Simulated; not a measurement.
Cohesive energy (eV/atom) of 40 elemental metals, computed with PBE (plane waves, PAW) and with PBEsol (plane waves, PAW). The set holds measured phases with no doubt noted on the run or the magnetic state but for the caveats below. 4 more of the class have both values but aren't in it, for one of these reasons: built or high-temperature cells, doubts on the run or the magnetic state, unlike cells, values of zero, layered or molecular crystals. Solids without a value at one level (not run, failed, or a magnetic order lost), or held back for tests, aren't counted.

Every twentieth of the way through the set, in order of the shift (worked out from unrounded values):

```tsv
solid	PBE	PBEsol	shift (eV/atom)
bcc K	0.87	0.93	+0.06
bcc Cs	0.71	0.78	+0.07
bcc Li	1.61	1.68	+0.07
fcc Sr	1.61	1.81	+0.20
bcc Ba	1.88	2.12	+0.24
fcc Al	3.43	3.81	+0.38
fcc Pb	2.95	3.35	+0.40
hcp Sc	4.12	4.54	+0.42
α-phase Ga	2.63	3.07	+0.44
hcp Cd	0.75	1.20	+0.45
hcp Zn	1.11	1.58	+0.47
hcp Ti	5.28	5.83	+0.55
fcc Ag	2.53	3.09	+0.56
hcp Hf	6.41	7.06	+0.65
fcc Ni	4.76	5.47	+0.72
bcc Fe	4.91	5.67	+0.76
bcc Mo	6.31	7.12	+0.81
bcc Ta	8.13	8.95	+0.82
fcc Rh	5.73	6.68	+0.95
hcp Ru	6.76	7.77	+1.02
hcp Os	8.41	9.49	+1.08
```

The shift from PBE to PBEsol has a median of +0.47 eV/atom, and eight in ten lie between +0.07 eV/atom and +0.96 eV/atom; PBEsol is the larger in 40 of 40. Each level is at its own cell, so the shift holds the change of volume too.

The program's runs of these crystals have no spin polarisation, but for bcc Fe, hcp Co, fcc Ni.

Density-functional runs with spin start from parallel moments for bcc Fe, parallel moments for hcp Co, parallel moments for fcc Ni.

Spin–orbit coupling is left out, also for the solids with elements from indium on (bcc Ta, body-centred tetragonal In, hcp Os, bcc Ba, white tin (β-Sn), bcc W, hcp Tl, fcc Ir, hcp Re, bcc Cs and 4 more); its size isn't shown.

Free atoms are spin-polarised, in the lowest state found; at levels without +SOC their spin–orbit coupling is left out. Each level is taken at its own relaxed cell. Caveats: the cell is over a tenth larger than the published one (another phase or state, or a fault of the published cell, is possible) (PBE: hcp Tl). The program's density-functional and Hartree–Fock values are scalar-relativistic unless marked +SOC, with PAW data made under PBE.
